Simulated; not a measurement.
Ideal-gas functions of `C1=C[SiH2]1` at 600 K and 1 bar, from a frequency run at PBE0-D4/def2-TZVP.

Molar mass 56.14 g/mol, point group C2v (symmetry number 2), electronic degeneracy 1, moments of inertia 17.84, 50.384, 62.179 u Å². Harmonic wavenumbers (cm⁻¹, unscaled): 579, 599, 655, 708, 730, 801, 917, 983, 990, 1133, 1559, 2234, 2240, 3196, 3220.

Use S(trans) = R[1.5 ln M + 2.5 ln T − 1.1517]; rotational temperatures θ = 24.2544 K / I; S(rot) = R[ln(√π/σ · √(T³/θAθBθC)) + 1.5]; for each mode x = 1.438777 ν̃/T, S = R[x/(eˣ − 1) − ln(1 − e⁻ˣ)] and H = RT x/(eˣ − 1); 1 cm⁻¹ = 0.0119627 kJ/mol; R = 8.31446 J/(mol·K).

By hand: the entropy, in J/(mol·K).

Translation 173.6. Rotation: θ = 1.3596, 0.4814, 0.3901 K, giving 96.9. Vibration, mode by mode: 6.22, 5.98, 5.37, 4.85, 4.65, 4.06, 3.26, 2.88, 2.84, 2.17, 0.96, 0.25, 0.25, 0.03, 0.03, in all 43.8. Electronic 0.0. Sum 314.3 J/(mol·K).

By hand: H − E and G − E in kJ/mol, counted from the electronic energy.

Zero-point energy ½ × 20544 × 0.0119627 = 122.9; thermal vibration 17.5; translation, rotation and pV give 4 RT = 20.0. H − E = 160.4 kJ/mol, and G − E = 160.4 − 600 × 314.3/1000 = -28.2 kJ/mol.

Vibration gives 14 % of the entropy.

Wall times of runs on this molecule (7 atoms): PBE0-D4/def2-TZVP relaxation, 15 s; PBE0-D4/def2-TZVP vibrational analysis, 27 s. They ran on 2 threads of Intel Xeon at 2.7 GHz. The hosts were shared with other jobs. The program was a development build.
